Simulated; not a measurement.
This geometry of C₂H₂N₂ (6 atoms, charge 0, multiplicity 1) is a first-order saddle point.

The calculation used an electronic-structure code, RKS B3LYP/def2-SVP.

```xyz
6
Properties=species:S:1:pos:R:3
C -0.250 1.010 -0.151
N 0.049 -0.192 0.026
C 0.350 -1.416 0.211
N 0.628 -2.546 0.381
H 0.459 1.828 0.083
H -1.237 1.315 -0.550
```

(1) Which two structures does it join? (They come from a converged band through this point; their orientation in space is the band's.)

(2) How far does it lie above each of them?

Answers

(1) No bond is made or broken. The dihedral H6–C1–N2–C3 changes from -180 to 0° by way of a nearly straight angle C1–N2–C3 (up to 180°), not by a turn about the bond. The two ends are copies of one structure, up to a mirror image or an exchange of like atoms.

Image 0:

```xyz
6
Properties=species:S:1:pos:R:3
C -0.379 0.861 -0.193
N -0.538 -0.405 -0.196
C 0.416 -1.242 0.225
N 1.165 -2.067 0.566
H 0.542 1.363 0.148
H -1.205 1.490 -0.550
```

Image 10:

```xyz
6
Properties=species:S:1:pos:R:3
C -0.074 0.954 -0.078
N 0.654 -0.039 0.256
C 0.222 -1.301 0.154
N -0.043 -2.435 0.110
H 0.341 1.964 0.031
H -1.100 0.857 -0.472
```

(2) 54.8 kJ/mol above the first and 54.8 kJ/mol above the second. This is the barrier of this one path; another mechanism may lie lower.

Run time: 2.6 min on 1 thread of Intel(R) Xeon(R) Processor @ 2.70GHz, on a shared host, peak memory 0.13 GiB.
